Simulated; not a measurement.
A made-up structure of C₂H₂NS (charge -1), singlet:

```tsv
atom	x (Å)	y (Å)	z (Å)
N1	0.6084	-0.3317	1.0471
C2	-0.0458	0.2433	-0.0087
C3	-0.1846	1.2060	-0.8298
S4	-0.9269	-1.3213	0.3846
H5	-1.0331	1.0401	-1.4431
H6	1.4849	-0.8099	0.8386
```

It is relaxed with PBE-D4/def2-SVPD and then PBE0-D4/def2-TZVPD. Atoms count as bonded within 1.22 times the sum of their covalent radii (H–H: 0.88 Å). The end point is not checked to be a true minimum.

Task: Does its bonding change? (Judge from chemistry; the calculation decides.)

Result: Computed: Yes. Formed: none; broken: C2–S4.

Where it ends: The first stage lowers the energy by 1.53 eV in 21 steps. It ends as C₂H₂NS ([CH][C][NH][S]), total charge -1:
```
6
angstrom
N 0.3415 -0.6488 0.6019
C -0.0474 0.3176 -0.1701
C -0.4380 1.3226 -0.7759
S -0.6488 -1.9282 1.2903
H -0.6277 1.6595 -1.7757
H 1.3232 -0.6962 0.8182
```

Labels in which every atom is bracketed show which atoms are joined, not bond orders.

For scale, one of the runs: PBE0-D4/def2-TZVPD relaxation, 175 basis functions, launched by `dft run in.yaml --threads 2 --pin off --events-out ev --progress --plain --max-ram 4352MiB`. Hardware: 2 CPU threads of an Arm Neoverse V1, shared host. Wall time about 62 s.
